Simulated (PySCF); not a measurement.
Estimate the missing entries of this data sheet.

C3H7NO2.
InChI=1S/C3H7NO2/c1-3(2)4(5)6/h3H,1-2H3

Conformer (atom-mapped SMILES and torsion angles): `[CH3:1][CH:2]([CH3:3])[N+:4](=[O:5])[O-:6]`: C1–C2–N4–O5 -119°.

```csv
property,level,value
point group of the GFN2-xTB geometry,GFN2-xTB,Cs
"rotational constants A, B, C of the GFN2-xTB geometry",GFN2-xTB,"5.245, 2.972, 2.776 GHz"
dipole moment,B3LYP/def2-SVPD,3.85 D
HOMO energy,B3LYP/def2-SVPD,-8.40 eV
LUMO energy,B3LYP/def2-SVPD,-2.15 eV
lowest singlet excitation,TDDFT B3LYP/def2-SVPD,"4.30 eV (288 nm, f = 0.000)"
strongest line among the 8 lowest singlet transitions,TDDFT B3LYP/def2-SVPD,?
lowest triplet excitation (Tamm–Dancoff),TDA B3LYP/def2-SVPD,?
static isotropic polarisability,B3LYP/def2-SVPD,?
electronic spatial extent ⟨r²⟩ about the centre of nuclear charge,B3LYP/def2-SVPD,?
```

The electronic properties come from PySCF, for the isolated species, density fitting.

Task: Give the lowest triplet excitation (Tamm–Dancoff).

Result: 3.75 eV.

Task: The static isotropic polarisability?

Result: 54.3 au.

Task: What is the strongest line among the 8 lowest singlet transitions?

Result: S3 at 7.03 eV (176 nm, f = 0.105).

Task: Give the electronic spatial extent ⟨r²⟩ about the centre of nuclear charge.

Result: 551 bohr².

With B = h/(8π²I), that is 505.379 GHz u Å² over I, the principal moments of inertia are 96.4, 170.0 and 182.0 u Å² (most abundant isotopes). The dipole equals about 12.8 × 10⁻³⁰ C·m (1 D = 3.33564 × 10⁻³⁰ C·m). The principal polarisabilities are 49.9, 53.5 and 59.6 au; their mean is the isotropic value. The vertical singlet–triplet gap S1 − T1 is 0.55 eV (TDDFT singlet less Tamm–Dancoff triplet; S1: HOMO→LUMO, weight 0.98; T1: HOMO→LUMO, weight 0.98).

For the TDDFT job (B3LYP/def2-SVPD), on one thread of an Arm Neoverse V1, on a shared host, this took 27 s of wall time.

One conformer stands for the species.
